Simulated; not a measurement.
For chalcopyrite AgInSe2, PBE (PAW) gives:

```
Item                                  Result
------------------------------  ------------
equilibrium lattice constant a       6.194 Å
lattice parameter c                 12.071 Å
bulk modulus B0                     44.8 GPa
cohesive energy                 2.95 eV/atom
```

Question: What does r²SCAN (PAW) give for the same quantities?

Answer: 
- lattice constant a: 6.153 Å (shrinks by 0.7 %)
- lattice parameter c: 11.866 Å (decreases by 1.7 %)
- bulk modulus: 51.1 GPa (goes up by 14 %)
- cohesive energy: 3.12 eV/atom (increases by 0.17 eV/atom)

Changes are worked out from the printed values.

Unless a cell is named, each level is at its own relaxed cell (PBE 28.95, r²SCAN 28.08 Å³/atom).

Levels without +SOC leave out spin–orbit coupling, which shifts energies and cells of such heavy elements.

Caveats: the bulk modulus is −V dP/dV from two relaxed cells at ±2 % in volume (PBE, r²SCAN); the relaxation could not lower the start's symmetry, so the cell can be a saddle point above a distorted one (PBE, r²SCAN). The program's density-functional and Hartree–Fock values are scalar-relativistic unless marked +SOC, with PAW data made under PBE.

The program is a first-principles code.
